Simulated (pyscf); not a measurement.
HO–Si:–F (SMILES O[Si]F) [singlet] -> O=Si: (SMILES O=[Si]) [singlet] + HF (SMILES F), an elimination (singlet surface; F–Si, H–O broken, F–H formed). Optimised with ωB97X-D3(BJ)/def2-SVP in PySCF. Correlated levels are frozen-core, on RHF or UHF. ΔMP2 is the change of the MP2 total energy from the triple- to the quadruple-zeta basis. Energies in kcal/mol from the reactant's lowest minimum found.

Small-basis levels: PySCF, no dispersion term, spherical d functions. 

### Question
In single points B3LYP/LANL2DZ puts the saddle at 44.7 kcal/mol and the reaction energy at +44.7 kcal/mol. Should these be trusted to within a few kcal/mol? Compare with CCSD(T)/def2-TZVPP + ΔMP2(QZVPP).

### Answer
CCSD(T)/def2-TZVPP + ΔMP2(QZVPP) gives ΔE‡ = 48.3 kcal/mol and ΔE = +47.4 kcal/mol. B3LYP/LANL2DZ lies 3.7 kcal/mol under it in the barrier and 2.7 kcal/mol under it in the reaction energy, so on this step it does not hold to within 3.0 kcal/mol. At B3LYP/LANL2DZ the saddle lies about level with the separated products, which does not by itself mean that the barrier is gone, since a bound adduct lies between them. CCSD(T)/def2-TZVPP + ΔMP2(QZVPP) has limits of its own. On the product side the descent ends in a bound adduct, 8.6 kcal/mol under the separated species and 4.6 kcal/mol under the saddle at ωB97X-D3(BJ)/def2-TZVP. One saddle was located; it need not be the lowest between these sides. The CCSD(T) − MP2 part came from the unnamed code, without density fitting, on the same reference.
